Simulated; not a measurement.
in.yaml

```yaml
crystal:
  periodic: [false, false, false]
  atoms:
    - {symbol: Ge, position_ang: [0.023935, 0.000042, 0.232923]}
    - {symbol: C, position_ang: [-0.140939, 0.008415, -1.586886]}
    - {symbol: H, position_ang: [-0.064318, 1.269046, 1.052489]}
    - {symbol: H, position_ang: [0.018790, -1.372332, 1.070703]}
basis:
  gaussian: {orbitals: cc-pVDZ}
correlation: {method: sc_nevpt2, electrons: valence, active_space: {window: {electrons: 26, orbitals: 14}}}
accuracy: high
scf: {lower_state_search: off}
```

```sh
$ dft run in.yaml --threads 1 --pin off --events-out ev --progress --plain --max-ram 2393MiB
```

Problem. What does the program do with this input?

Solution. Converged. The settings were drawn as a stress test.
```
these checks for a lower state are left out or cut short: stability, starts, cluster_reference, orbital_swaps, neighbouring_geometries, increment
1087 factors; integrals over basis functions are off by at most 4.6e-9 eV
mean field evaluation 1: about -57527.9711 eV, gradient 1.1e1 eV
mean field evaluation 2: about -57527.9977 eV, gradient 1.1e1 eV
mean field evaluation 4: about -57528.8240 eV, gradient 2.7e0 eV
mean field evaluation 8: about -57528.8620 eV, gradient 2.0e-1 eV
mean field -57528.86270453 eV, -2114.1467099277 hartree, gradient 6.9e-8 eV, S^2 0.000000; 0 other end points of the search recorded, 0 dependent functions left out
reference -57528.86270453 eV, -2114.1467099277 hartree; 20, 20 occupied and 31, 31 virtual orbitals, 1087 factors
state -57529.47334289 eV, -2114.1691504735 hartree
state -57529.47334289 eV, -2114.1691504735 hartree; corrected -57533.36125019 eV, -2114.3120284314 hartree
WARN: 10 active orbitals are nearly empty or full. The corrections depend on them more than the energy does, and are more stable in an active space without them
Total energy: -57533.36125019 eV, -2114.3120284314 hartree
Checks for a lower state left out: stability, starts, cluster_reference, orbital_swaps, neighbouring_geometries, increment
```

The run behind this (4 atoms in its input) took 14 s of wall time on one thread of Intel Xeon Platinum 8488C. The host was shared with other jobs. The program was a development build.
